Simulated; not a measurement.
The input, for the program:

```yaml
crystal:
  periodic: [false, false, false]
  atoms:
    - {symbol: B, position_ang: [0.000000, 0.000000, -0.122396]}
    - {symbol: Be, position_ang: [0.000000, 0.000000, -1.935209]}
    - {symbol: H, position_ang: [0.000000, 0.000000, 2.057604]}
basis:
  gaussian: {orbitals: cc-pVDZ}
magnetization: {spin_polarized: false, initial_magnetization: 2}
correlation: {method: bccd_t, electrons: outside_noble_gas}
scf: {lower_state_search: off}
```

```sh
$ dft run in.yaml --threads 1 --pin off --events-out ev --progress --plain --max-ram 2393MiB
```

Task: Roughly how long does this take on 1 thread of Arm Neoverse V2, shared host, and how much host memory?

Result: 0.48 s wall and 0.17 GiB.

```
these checks for a lower state are left out or cut short: stability, starts, cluster_reference, orbital_swaps, neighbouring_geometries, increment
307 factors; integrals over basis functions are off by at most 1.8e-3 eV
mean field evaluation 1: about -1076.4430 eV, gradient 8.8e0 eV
mean field evaluation 2: about -1076.4657 eV, gradient 8.8e0 eV
mean field evaluation 4: about -1077.6982 eV, gradient 2.8e0 eV
mean field evaluation 8: about -1078.2754 eV, gradient 2.5e-1 eV
mean field -1078.27633896 eV, -39.6259245749 hartree, gradient 1.6e-6 eV, S^2 2.000000; 0 other end points of the search recorded, 0 dependent functions left out
2 core orbitals not correlated: weight in the atoms' cores, before any rotation towards them, 1.000 or more for the frozen orbitals, at most 0.000 for the correlated occupied ones
reference -1078.27633896 eV, -39.6259245749 hartree; 4, 2 occupied and 27, 29 virtual orbitals, 307 factors
second order -2.36268305 eV of doubles, -0.04969668 eV of singles
cycle   1  -3.00051212 eV  change   -5.9e-1 eV  update   9.3e-2
cycle   2  -3.36703330 eV  change   -3.7e-1 eV  update   4.9e-2
cycle   3  -3.42160288 eV  change   -5.5e-2 eV  update   1.8e-2
cycle   4  -3.42441237 eV  change   -2.8e-3 eV  update   8.6e-3
cycle   5  -3.43251195 eV  change   -8.1e-3 eV  update   5.2e-3
cycle   6  -3.42930379 eV  change    3.2e-3 eV  update   2.9e-3
cycle   7  -3.42987348 eV  change   -5.7e-4 eV  update   1.7e-3
cycle   8  -3.43232055 eV  change   -2.4e-3 eV  update   9.7e-4
cycle   9  -3.43109740 eV  change    1.2e-3 eV  update   6.2e-4
cycle  10  -3.43193821 eV  change   -8.4e-4 eV  update   4.4e-4
cycle  11  -3.43184702 eV  change    9.1e-5 eV  update   3.0e-4
cycle  12  -3.43185408 eV  change   -7.1e-6 eV  update   2.0e-4
cycle  13  -3.43177698 eV  change    7.7e-5 eV  update   1.1e-4
cycle  14  -3.43179503 eV  change   -1.8e-5 eV  update   6.4e-5
cycle  15  -3.43184029 eV  change   -4.5e-5 eV  update   4.3e-5
cycle  16  -3.43185197 eV  change   -1.2e-5 eV  update   2.9e-5
cycle  17  -3.43186241 eV  change   -1.0e-5 eV  update   1.7e-5
cycle  18  -3.43186101 eV  change    1.4e-6 eV  update   8.8e-6
cycle  19  -3.43186319 eV  change   -2.2e-6 eV  update   3.8e-6
perturbative correction -0.15808619 eV, -0.0058095602 hartree
Total energy: -1081.86628834 eV, -39.7578527812 hartree
Checks for a lower state left out: stability, starts, cluster_reference, orbital_swaps, neighbouring_geometries, increment
```
